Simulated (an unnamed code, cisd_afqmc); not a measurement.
Species: CHO, charge 0, doublet. CHO (SMILES O=[CH], doublet).
B3LYP-D3(BJ)/def2-TZVP minimum from the unnamed code:
```xyz
3

C      0.0497     0.5837    -0.0011
O      0.0741    -0.5878    -0.0009
H     -0.8911     1.2003     0.0145
```
Charge 0, spin multiplicity 2.

Atomisation energy term by term, kcal/mol (programs: unnamed code, cisd_afqmc). Open shells are spin-unrestricted; no spin-orbit coupling. Correlated methods leave the cores frozen. Rows without X2C or -DK are non-relativistic. AFQMC/CISD: phaseless, guided by CISD from CCSD amplitudes; bars are statistical, one sigma. Outlying blocks are dropped, and bars are widened where a walk drifts. Over all cases where full CI ran beside it in this data, AFQMC minus full CI had a median of +0.1 mEh and passed +0.4 mEh in a tenth of the cases. CBS(X,Y): correlation extrapolated as X^-3, Hartree-Fock from the larger set (Q,5: extrapolated as (X+1)exp(-9√X)). A bracket is a step between two methods taken in the basis named. '+ core + X2C': CCSD(T) terms for core correlation (cc-pwCVTZ) and scalar relativity (cc-pVTZ-DK). Where a partner has so few electrons that a lower coupled-cluster level is exact, that level stands in.

```tsv
term	basis	kcal/mol
Hartree-Fock	CBS(cc-pVQZ,cc-pV5Z)	182.91
CCSD correlation	CBS(cc-pVQZ,cc-pV5Z)	86.79
(T)	CBS(cc-pVQZ,cc-pV5Z)	8.21
CCSDT(Q) - CCSD(T)	cc-pVTZ	0.40
CCSDTQ - CCSDT(Q)	cc-pVDZ	-0.12
core correlation	cc-pwCVTZ	1.18
scalar relativity	X2C, cc-pVTZ-DK	-0.27
minus zero-point energy	B3LYP-D3(BJ)/def2-TZVP, harmonic	-8.13
sum: D0		271.0
```

The step beyond CCSD(T) by other levels: CCSDTQ in cc-pVDZ 0.67; AFQMC/CISD in cc-pVDZ 0.29 ± 0.14; CCSDT(Q) in cc-pVDZ 0.80; AFQMC/CISD in cc-pVTZ 0.24 ± 0.20 kcal/mol.
